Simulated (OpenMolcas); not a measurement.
**A workflow on triplet BH**

Wanted: a series of 9 runs (ROHF/6-31G, CASSCF(4,5)/6-31G, CASPT2(4,5)/6-31G, CASPT2[IPEA 0](4,5)/6-31G, SC-NEVPT2(4,5)/6-31G, PC-NEVPT2(4,5)/6-31G, MC-PDFT[tPBE](4,5)/6-31G, MRCI(4,5)/6-31G, and more) of triplet BH. 

The calculation is run with OpenMolcas 26.06.

### Step 1. Starting point

BH: 2 atoms, total charge 0, spin state triplet. SMILES of the parent species: `[BH]`. The bond length is the one measured for the parent species. That shape belongs to the parent species and isn't relaxed for this state.

Bond lengths: B1–H2 1.232 Å.

### Step 2. The energy at ROHF/6-31G (run 1)

Contents of step1.input:

```
* BH Hartree-Fock
&gateway
baslib=$CurrDir
coord
2
angstrom
B        0.000000       0.000000       0.000000
H        0.000000       0.000000       1.232400
basis=6-31G
group=NoSym
&seward
&scf
uhf
spin=3
prorbitals=1 1
&rasscf
fileorb=$Project.UnaOrb
spin=3
nactel=2 0 0
inactive=2
ras2=2
outorbitals=Canonical
orblisting=Nothing
```

The basis set 6-31G is read from a file made from the Basis Set Exchange's data (not shown).

Started as:

```console
$ export MOLCAS_MEM=1860
$ pymolcas step1.input > step1.log
```

The log of the run:

```text
--- Start Module: gateway ---
[...]
--- Stop Module: gateway /rc=_RC_ALL_IS_WELL_ ---
[...]
      Basis functions           11
[...]
--- Start Module: scf ---
[...]
       Convergence after  19 Iterations
[...]
::    Total SCF energy                                -25.1000239274
[...]
      Total spin, S                                     1.0001880789
[...]
--- Stop Module: scf /rc=_RC_ALL_IS_WELL_ ---
--- Start Module: rasscf ---
[...]
      Number of active orbitals                  2
[...]
      Spin quantum number                      1.0
[...]
      Active orbitals                            2
[...]
      Number of CSFs                             1
[...]
      Number of root(s) required                 1
[...]
      Convergence after  7 iterations
[...]
      printout of CI-coefficients larger than  0.05 for root  1
      energy=     -25.099791
      conf/sym  11     Coeff  Weight
             1  uu   1.00000 1.00000
      Natural orbitals and occupation numbers for root  1
      sym 1:   1.000000   1.000000
      ************************************************************************************************************************
      *                                                    Final results                                                     *
[...]
::    RASSCF root number  1 Total energy:    -25.09979070
[...]
      Total electronic charge=    6.000000
      Total            charge=   -0.000000
[...]
      Dipole Moment (debye):
      Origin of the operator (angstrom)=    0.0000    0.0000    0.1034
                   X=  1.0721E-17               Y= -3.3062E-16               Z= -2.1546E-02           Total=  2.1546E-02
      Quadrupole Moment (debye*angstrom):
[...]
--- Stop Module: rasscf /rc=_RC_ALL_IS_WELL_ ---
[...]
```

It took 2.4 s on 1 thread of Arm Neoverse V1, shared host; peak memory 0.37 GiB.

### Step 3. The energy at CASSCF(4,5)/6-31G (run 2)

Contents of step2.input:

```
* BH CASSCF

&GATEWAY
  BasLib=$CurrDir
  Coord
  2
  angstrom
  B        0.000000       0.000000       0.000000
  H        0.000000       0.000000       1.232400
  Basis=6-31G
  Group=NoSym

&SEWARD

&RASSCF
  FileOrb=$CurrDir/step1.RasOrb
  Spin=3
  Nactel=4 0 0
  Inactive=1
  Ras2=5
  OrbListing=Nothing
  OrbAppear=Compact
```

The basis set 6-31G is read from a file made from the Basis Set Exchange's data (not shown).

Started as:

```console
$ export MOLCAS_MEM=1860
$ pymolcas step2.input > step2.log
```

The log of the run:

```text
--- Start Module: gateway ---
[...]
--- Stop Module: gateway /rc=_RC_ALL_IS_WELL_ ---
--- Start Module: seward ---
[...]
      Basis functions           11
--- Stop Module: seward /rc=_RC_ALL_IS_WELL_ ---
--- Start Module: rasscf ---
[...]
      Number of active orbitals                  5
[...]
      Spin quantum number                      1.0
[...]
      Active orbitals                            5
[...]
      Number of CSFs                            45
[...]
      Number of root(s) required                 1
[...]
      Convergence after 10 iterations
[...]
      printout of CI-coefficients larger than  0.05 for root  1
      energy=     -25.121858
      conf/sym  11111     Coeff  Weight
             1  2uu00  -0.98959 0.97929
            15  uud0u   0.05195 0.00270
            32  u0u20   0.06960 0.00484
            36  0uu20   0.05158 0.00266
            39  0uu02   0.07898 0.00624
      Natural orbitals and occupation numbers for root  1
      sym 1:   1.968409   0.995617   1.000000   0.015316   0.020657
      ************************************************************************************************************************
      *                                                    Final results                                                     *
[...]
::    RASSCF root number  1 Total energy:    -25.12185823
[...]
      Total electronic charge=    6.000000
      Total            charge=   -0.000000
[...]
      Dipole Moment (debye):
      Origin of the operator (angstrom)=    0.0000    0.0000    0.1034
                   X= -3.5881E-16               Y=  1.5568E-15               Z=  9.1624E-02           Total=  9.1624E-02
      Quadrupole Moment (debye*angstrom):
[...]
--- Stop Module: rasscf /rc=_RC_ALL_IS_WELL_ ---
[...]
```

Run time: 1.7 s. Hardware: 1 thread of Arm Neoverse V1, shared host; peak memory 0.37 GiB.

Runs 3 to 6 aren't shown in full; the table further down has their settings and results.

### Step 4. The energy at MC-PDFT[tPBE](4,5)/6-31G (run 7)

Contents of step7.input:

```
&GATEWAY
BASLIB=$CurrDir
COORD
2
angstrom
B        0.000000       0.000000       0.000000
H        0.000000       0.000000       1.232400
BASIS=6-31G
GROUP=NoSym
&SEWARD
&RASSCF
FILEORB=$CurrDir/step2.RasOrb
SPIN=3
NACTEL=4 0 0
INACTIVE=1
RAS2=5
ORBLISTING=Nothing
ORBAPPEAR=Compact
&MCPDFT
KSDFT=T:PBE
```

The basis set 6-31G is read from a file made from the Basis Set Exchange's data (not shown).

Started as:

```console
$ export MOLCAS_MEM=1860
$ pymolcas step7.input > step7.log
```

The log of the run:

```text
--- Start Module: gateway ---
[...]
--- Stop Module: gateway /rc=_RC_ALL_IS_WELL_ ---
[...]
      Basis functions           11
[...]
--- Start Module: rasscf ---
[...]
      Number of active orbitals                  5
[...]
      Spin quantum number                      1.0
[...]
      Active orbitals                            5
[...]
      Number of CSFs                            45
[...]
      Number of root(s) required                 1
[...]
      Convergence after  4 iterations
[...]
      printout of CI-coefficients larger than  0.05 for root  1
      energy=     -25.121858
      conf/sym  11111     Coeff  Weight
             1  2uu00  -0.98959 0.97929
            15  uud0u   0.05195 0.00270
            32  u0u20   0.06960 0.00484
            36  0uu20   0.05158 0.00266
            39  0uu02   0.07898 0.00624
      Natural orbitals and occupation numbers for root  1
      sym 1:   1.968410   0.995617   1.000000   0.015316   0.020657
      ************************************************************************************************************************
      *                                                    Final results                                                     *
[...]
::    RASSCF root number  1 Total energy:    -25.12185823
[...]
      Total electronic charge=    6.000000
      Total            charge=   -0.000000
[...]
      Dipole Moment (debye):
      Origin of the operator (angstrom)=    0.0000    0.0000    0.1034
                   X=  1.9701E-15               Y= -9.3470E-15               Z=  9.1622E-02           Total=  9.1622E-02
      Quadrupole Moment (debye*angstrom):
[...]
--- Stop Module: rasscf /rc=_RC_ALL_IS_WELL_ ---
--- Start Module: mcpdft ---
[...]
::    MCPDFT root number  1 Total energy:    -25.18832029
--- Stop Module: mcpdft /rc=_RC_ALL_IS_WELL_ ---
[...]
```

Wall time 1.9 s (1 thread of Arm Neoverse V1, shared host); peak memory 0.37 GiB.

Run 8 isn't shown in full; the table further down has it.

### Step 5. A single-point energy at MRACPF(4,5)/6-31G (run 9)

Contents of step9.input:

```
* BH MR-ACPF

&GATEWAY
  BasLib
  $CurrDir
  Coord
  2
  angstrom
  B        0.000000       0.000000       0.000000
  H        0.000000       0.000000       1.232400
  Basis
  6-31G
  Group
  NoSym

&SEWARD

&RASSCF
  FileOrb
  $CurrDir/step2.RasOrb
  Spin
  3
  Nactel
  4 0 0
  Inactive
  1
  Ras2
  5
  OrbListing
  Nothing
  OrbAppear
  Compact

&MOTRA
  LumOrb
  Frozen
  1

&GUGA
  Electrons
  4
  Spin
  3
  Inactive
  0
  Active
  5
  CIAll
  1

&MRCI
  ACPF
```

The basis set 6-31G is read from a file made from the Basis Set Exchange's data (not shown).

Started as:

```console
$ export MOLCAS_MEM=1860
$ pymolcas step9.input > step9.log
```

The log of the run:

```text
--- Start Module: gateway ---
[...]
      Basis functions           11
[...]
      Number of active orbitals                  5
[...]
      Spin quantum number                      1.0
[...]
      Active orbitals                            5
[...]
      Number of CSFs                            45
[...]
      Number of root(s) required                 1
[...]
      Convergence after  4 iterations
[...]
      printout of CI-coefficients larger than  0.05 for root  1
      energy=     -25.121858
      conf/sym  11111     Coeff  Weight
             1  2uu00  -0.98959 0.97929
            15  uud0u   0.05195 0.00270
            32  u0u20   0.06960 0.00484
            36  0uu20   0.05158 0.00266
            39  0uu02   0.07898 0.00624
      Natural orbitals and occupation numbers for root  1
      sym 1:   1.968410   0.995617   1.000000   0.015316   0.020657
      ************************************************************************************************************************
      *                                                    Final results                                                     *
[...]
::    RASSCF root number  1 Total energy:    -25.12185823
[...]
      Dipole Moment (debye):
      Origin of the operator (angstrom)=    0.0000    0.0000    0.1034
                   X=  1.9701E-15               Y= -9.3470E-15               Z=  9.1622E-02           Total=  9.1622E-02
      Quadrupole Moment (debye*angstrom):
[...]
--- Start Module: guga ---
[...]
       USE THE DEFAULT ACPF G-VALUE GFAC=  0.50000000000000000
[...]
    MR ACPF CALCULATION.
[...]
            REFERENCE CI ENERGY:   -25.12185823
[...]
        ACPF CORRELATION ENERGY:    -0.01235172
                    ACPF ENERGY:   -25.13420995
[...]
      Total electronic charge=    6.000000
      Total            charge=   -0.000000
[...]
  ACPF State   1     Total energy:    -25.13420995
[...]
```

It took 1.7 s on 1 thread of Arm Neoverse V1, shared host; peak memory 0.37 GiB.

### Step 6. The series

```
run                      level   active rule  inactive  energy (Eh)  dipole moment (D) of the reference  wall time
  1                 ROHF/6-31G             –         –   -25.099791                                0.02      2.4 s
  2          CASSCF(4,5)/6-31G  full valence         1   -25.121858                                0.09      1.7 s
  3          CASPT2(4,5)/6-31G  full valence         1   -25.131122                                0.09      1.7 s
  4  CASPT2[IPEA 0](4,5)/6-31G  full valence         1   -25.131953                                0.09      1.7 s
  5       SC-NEVPT2(4,5)/6-31G  full valence         1   -25.129819                                0.09      1.7 s
  6       PC-NEVPT2(4,5)/6-31G  full valence         1   -25.129927                                0.09      1.7 s
  7   MC-PDFT[tPBE](4,5)/6-31G  full valence         1   -25.188320                                0.09      1.9 s
  8            MRCI(4,5)/6-31G  full valence         1   -25.134159                                0.09      1.8 s
  9          MRACPF(4,5)/6-31G  full valence         1   -25.134210                                0.09      1.7 s
```

### Step 7. Outcome

```
                                                quantity         value
                  run 9, MRACPF(4,5)/6-31G: total energy  -25.13421 Eh
run 9, MRACPF(4,5)/6-31G: dipole moment (CASSCF density)        0.09 D
```

**Reading.** Below the ROHF energy at the same shape and in the same basis (6-31G): CASSCF(4,5) -22.1 mEh; CASPT2(4,5) -31.3 mEh; CASPT2[IPEA 0](4,5) -32.2 mEh; SC-NEVPT2(4,5) -30.0 mEh; PC-NEVPT2(4,5) -30.1 mEh; MRCI(4,5) -34.4 mEh. Active-space methods hold only the correlation inside their space unless a perturbation or CI step follows. All runs together took 16 s, the longest 2.4 s.
